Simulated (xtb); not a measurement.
C2H3O2, charge -1, singlet, at the geometry of the source list, atoms displaced at random by about 0.06 Å a coordinate; GFN2-xTB in xtb.

xtb was given this input:
```
$ xtb mol.xyz --gfn 2 --chrg -1 --uhf 0 --ohess --json

# file mol.xyz
7

C     -1.09109614     0.08104440     0.01741508
O     -0.77562571    -1.19301884    -0.02172024
O     -0.09404908     0.79939444    -0.04012848
H     -1.97574027     0.43141439    -0.01981533
C      1.19992230     0.34883886     0.00675324
H      1.44436502    -0.12318297     1.01116897
H      1.39542584    -0.17630621    -0.79209953
```

Task: Write the output that xtb gives for this input, abridged.

Result: 
```
   ID    Z sym.   atoms
    1    6 C      1, 5
    2    8 O      2, 3
    3    1 H      4, 6, 7

           -------------------------------------------------
          |                Calculation Setup                |
           -------------------------------------------------

           -------------------------------------------------
          |                 G F N 2 - x T B                 |
           -------------------------------------------------

          ...................................................
          :                      SETUP                      :
          :.................................................:
          :  # basis functions                  19          :
          :  # atomic orbitals                  19          :
          :  # shells                           11          :
          :  # electrons                        24          :
          :  max. iterations                   250          :
          :  Hamiltonian                  GFN2-xTB          :
          :  restarted?                      false          :
          :  GBSA solvation                  false          :
          :  PC potential                    false          :
          :  electronic temp.          300.0000000     K    :
          :  accuracy                    1.0000000          :
          :  -> integral cutoff          0.2500000E+02      :
          :  -> integral neglect         0.1000000E-07      :
          :  -> SCF convergence          0.1000000E-05 Eh   :
          :  -> wf. convergence          0.1000000E-03 e    :
          :  Broyden damping             0.4000000          :
          :  net charge                         -1          :
          :  unpaired electrons                  0          :
          ...................................................

 iter      E             dE          RMSdq      gap      omega  full diag
   1    -14.0061145 -0.140061E+02  0.707E+00    3.35       0.0  T
   2    -14.1094562 -0.103342E+00  0.361E+00    0.12       1.0  T
   3    -14.1267244 -0.172682E-01  0.268E+00    1.24       1.0  T
   4    -13.2221367  0.904588E+00  0.116E+01    0.19       1.0  T
   5    -14.1330008 -0.910864E+00  0.960E-01    0.70       1.0  T
   6    -14.1330934 -0.925613E-04  0.953E-01    0.68       1.0  T
   7    -14.1337118 -0.618407E-03  0.869E-01    0.61       1.0  T
   8    -14.1341260 -0.414167E-03  0.789E-01    0.55       1.0  T
   9    -14.1346703 -0.544317E-03  0.680E-01    0.47       1.0  T
  10    -14.1341908  0.479465E-03  0.773E-01    0.54       1.0  T
  11    -14.1357156 -0.152483E-02  0.448E-01    0.31       1.0  T
  12    -14.1359397 -0.224038E-03  0.391E-01    0.29       1.0  T
  13    -14.1360497 -0.110023E-03  0.360E-01    0.28       1.0  T
  14    -14.1178149  0.182348E-01  0.179E+00    0.10       1.0  T
  15    -14.1342048 -0.163899E-01  0.771E-01    0.54       1.0  T
  16    -14.1358514 -0.164657E-02  0.412E-01    0.30       1.0  T
  17    -14.1367192 -0.867748E-03  0.379E-02    0.20       1.0  T
  18    -14.1366107  0.108415E-03  0.144E-01    0.22       1.0  T
  19    -14.1367041 -0.933130E-04  0.606E-02    0.19       1.0  T
  20    -14.1367031  0.962634E-06  0.617E-02    0.21       1.0  T
  21    -14.1367196 -0.164734E-04  0.288E-02    0.20       1.3  T
  22    -14.1367221 -0.256265E-05  0.191E-02    0.20       2.0  T
  23    -14.1367239 -0.173208E-05  0.720E-03    0.20       5.3  T
  24    -14.1367241 -0.235307E-06  0.303E-03    0.20      12.5  T
  25    -14.1367241 -0.442650E-07  0.109E-03    0.20      34.7  T
  26    -14.1367242 -0.652372E-08  0.118E-04    0.20     319.8  T
  27    -14.1367242 -0.672138E-10  0.446E-05    0.20     847.1  T

   *** convergence criteria satisfied after 27 iterations ***

         :::::::::::::::::::::::::::::::::::::::::::::::::::::
         ::                     SUMMARY                     ::
         :::::::::::::::::::::::::::::::::::::::::::::::::::::
[...]
 * total energy  :   -14.0669112 Eh     change       -0.7633908E-03 Eh
 * total energy  :   -14.0674278 Eh     change       -0.5166331E-03 Eh
 * total energy  :   -14.0680506 Eh     change       -0.6227131E-03 Eh
 * total energy  :   -14.0685202 Eh     change       -0.4696178E-03 Eh
 * total energy  :   -14.0691911 Eh     change       -0.6709107E-03 Eh
 * total energy  :   -14.0695565 Eh     change       -0.3654439E-03 Eh
 * total energy  :   -14.0696679 Eh     change       -0.1113965E-03 Eh
 * total energy  :   -14.0698308 Eh     change       -0.1629054E-03 Eh
 * total energy  :   -14.0696943 Eh     change        0.1364961E-03 Eh
 * total energy  :   -14.0699505 Eh     change       -0.2561236E-03 Eh
 * total energy  :   -14.0699576 Eh     change       -0.7155137E-05 Eh
 * total energy  :   -14.0699600 Eh     change       -0.2384191E-05 Eh
   *** GEOMETRY OPTIMIZATION CONVERGED AFTER 25 ITERATIONS ***
         :: total energy             -14.069959994813 Eh    ::
[...]
   9: 10.30  10: 66.62  11: 81.82  12:202.37  13: 73.02  14: 30.38  15:  6.66  16: 32.37
  17: 92.17  18:675.81  19:478.73  20:506.00  21:252.12
 Raman intensities (Ä⁴*amu⁻¹)
Molecule has no symmetry elements
It seems to be the C1 point group
   1:  0.00   2:  0.00   3:  0.00   4:  0.00   5:  0.00   6:  0.00   7:  0.00   8:  0.00
   9:  0.00  10:  0.00  11:  0.00  12:  0.00  13:  0.00  14:  0.00  15:  0.00  16:  0.00
  17:  0.00  18:  0.00  19:  0.00  20:  0.00  21:  0.00
 output can be read by thermo (or use thermo option).
 writing <g98.out> molden fake output.
 recommended (thermochemical) frequency scaling factor: 1.0
           -------------------------------------------------
          |             Thermodynamic Functions             |
           -------------------------------------------------

c1  symmetry found (for desy threshold:  0.10E+00) used in thermo

          ...................................................
          :                      SETUP                      :
          :.................................................:
          :  # frequencies                          15      :
          :  # imaginary freq.                       0      :
          :  linear?                             false      :
          :  only rotor calc.                    false      :
          :  symmetry                               c1      :
          :  rotational number                       1      :
          :  scaling factor                  1.0000000      :
          :  rotor cutoff                   50.0000000 cm⁻¹ :
          :  imag. cutoff                  -20.0000000 cm⁻¹ :
          :.................................................:

    mode    ω/cm⁻¹     T·S(HO)/kcal·mol⁻¹    T·S(FR)/kcal·mol⁻¹   T·S(vib)
   ------------------------------------------------------------------------
       1    246.54    -0.52330 ( 99.83%)    -0.58358 (  0.17%)    -0.52340
       2    293.92    -0.43270 ( 99.92%)    -0.53157 (  0.08%)    -0.43279
   ------------------------------------------------------------------------

   temp. (K)  partition function   enthalpy   heat capacity  entropy
                                   cal/mol     cal/K/mol   cal/K/mol   J/K/mol
 298.15  VIB   2.40                  977.658      7.966      5.018
         ROT  0.307E+05              888.752      2.981     23.514
         INT  0.737E+05             1866.410     10.947     28.533
         TR   0.439E+27             1481.254      4.968     38.130
         TOT                        3347.6643    15.9151    66.6629   278.9177

       T/K    H(0)-H(T)+PV         H(T)/Eh          T*S/Eh         G(T)/Eh
   ------------------------------------------------------------------------
    298.15    0.533484E-02    0.494962E-01    0.316737E-01    0.178225E-01
   ------------------------------------------------------------------------

         :::::::::::::::::::::::::::::::::::::::::::::::::::::
         ::                  THERMODYNAMIC                  ::
         :::::::::::::::::::::::::::::::::::::::::::::::::::::
         :: total free energy         -14.052137472687 Eh   ::
         ::.................................................::
         :: total energy              -14.069959994826 Eh   ::
         :: zero point energy           0.044161384025 Eh   ::
         :: G(RRHO) w/o ZPVE           -0.026338861886 Eh   ::
         :: G(RRHO) contrib.            0.017822522138 Eh   ::
         :::::::::::::::::::::::::::::::::::::::::::::::::::::

optimized geometry written to: xtbopt.xyz

           -------------------------------------------------
          | TOTAL ENERGY              -14.069959994826 Eh   |
          | TOTAL ENTHALPY            -14.020463768139 Eh   |
          | TOTAL FREE ENERGY         -14.052137472687 Eh   |
          | GRADIENT NORM               0.000507504966 Eh/α |
          | HOMO-LUMO GAP               2.370599049140 eV   |
           -------------------------------------------------

normal termination of xtb
```
